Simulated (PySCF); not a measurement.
**CAM-B3LYP/def2-TZVP run of C4H8 (trans-2-butene)**

Aim: the vertical ionisation energy of C4H8 (trans-2-butene) at CAM-B3LYP/def2-TZVP, from 2 runs. Input form: a Python script.

The results are computed with PySCF 2.14.0.

**1. Starting point**

C4H8: 12 atoms, total charge 0, spin state singlet. SMILES: `C/C=C/C`. The coordinates come from a GFN2-xTB relaxation.

Bond lengths: C1–C2 1.499 Å, C2–C3 1.323 Å, C3–C4 1.499 Å, C1–H5 1.087 Å, C1–H6 1.090 Å, C1–H7 1.090 Å, C2–H8 1.083 Å, C3–H9 1.082 Å, C4–H10 1.090 Å, C4–H11 1.086 Å, C4–H12 1.090 Å. Some angles: C1–C2–C3 124.2°, C2–C3–C4 124.1°, C1–C2–H8 116.4°, C3–C2–H8 119.4°, C2–C1–H5 110.9°, C2–C1–H6 110.7°, C2–C1–H7 110.7°, C2–C3–H9 119.5°, C4–C3–H9 116.5°, C3–C4–H10 110.7°.

**2. The energy at CAM-B3LYP/def2-TZVP**

input.py

```python
from pyscf import gto, dft

system = gto.M(
    atom='''
C       -1.369940       1.360840       0.262160
C       -0.656260       0.074470      -0.024510
C        0.657810      -0.073440       0.025720
C        1.369430      -1.361000      -0.262180
H       -2.445110       1.238940       0.163390
H       -1.153520       1.704200       1.273480
H       -1.047290       2.141630      -0.426230
H       -1.276730      -0.773220      -0.285930
H        1.279380       0.773070       0.287650
H        1.172450      -1.689210      -1.282490
H        2.442970      -1.247690      -0.139420
H        1.026810      -2.148600       0.408350
''',
    spin=0,
    verbose=3,
    charge=0,
    max_memory=1860,
    basis='def2-tzvp',
)

calc0 = dft.RKS(system, xc='cam-b3lyp')
calc0.conv_tol = 1e-10
calc0.grids.level = 1
calc0.kernel()
if not calc0.converged:
    calc0 = calc0.newton().run(calc0.mo_coeff, calc0.mo_occ)

etot = calc0.e_tot
print('E(%s) = %.9f' % ('CAM-B3LYP', etot))
```

On the command line:

```bash
$ OMP_NUM_THREADS=1 python input.py
```

Log:

```text
converged SCF energy = -157.177232741373
E(CAM-B3LYP) = -157.177232741
```

It took 62 s on 1 thread of Arm Neoverse V1, shared host; peak memory 1.2 GiB.

**3. The doublet cation**

calc.py

```python
from pyscf import gto, dft

mol = gto.Mole()
mol.atom = '''
C     -1.369940     1.360840     0.262160
C     -0.656260     0.074470    -0.024510
C      0.657810    -0.073440     0.025720
C      1.369430    -1.361000    -0.262180
H     -2.445110     1.238940     0.163390
H     -1.153520     1.704200     1.273480
H     -1.047290     2.141630    -0.426230
H     -1.276730    -0.773220    -0.285930
H      1.279380     0.773070     0.287650
H      1.172450    -1.689210    -1.282490
H      2.442970    -1.247690    -0.139420
H      1.026810    -2.148600     0.408350
'''
mol.max_memory = 1860
mol.verbose = 3
mol.basis = 'def2-tzvp'
mol.charge = 1
mol.spin = 1
mol.build()

mf = dft.UKS(mol, xc='cam-b3lyp')
mf.grids.level = 1
mf.conv_tol = 1e-10
mf.kernel()
if not mf.converged:
    mf = mf.newton().run(mf.mo_coeff, mf.mo_occ)

energy = mf.e_tot
print('E(%s) = %.9f' % ('CAM-B3LYP', energy))
```

On the command line:

```bash
$ OMP_NUM_THREADS=1 python calc.py
```

Log:

```text
converged SCF energy = -156.84383294056  <S^2> = 0.75239009  2S+1 = 2.0023887
E(CAM-B3LYP) = -156.843832941
```

Run time: 90 s. Hardware: 1 thread of Arm Neoverse V1, shared host; peak memory 1.2 GiB.

**4. What came out**

At CAM-B3LYP/def2-TZVP:

| quantity | value |
| --- | --- |
| singlet C4H8: total energy | -157.17723 Eh |
| singlet C4H8: dipole moment | 0.00 D |
| singlet C4H8: HOMO energy | -8.14 eV |
| singlet C4H8: LUMO energy | 1.44 eV |
| singlet C4H8: HOMO–LUMO gap | 9.59 eV |
| doublet cation: total energy | -156.84383 Eh |
| doublet cation: HOMO energy (highest over α and β) | -15.95 eV |
| doublet cation: LUMO energy (lowest over α and β) | -10.01 eV |
| doublet cation: ⟨S²⟩ | 0.752 |
| vertical ionisation energy (to the doublet cation) | 9.072 eV |

**Reading.** Removing an electron at fixed nuclei costs 9.07 eV (875 kJ/mol). The negative HOMO energy of the first species, 8.14 eV, lies 0.93 eV below that difference. Mulliken charges (doublet cation) run from -0.37 on C4 to +0.22 on H9; they depend strongly on the basis.
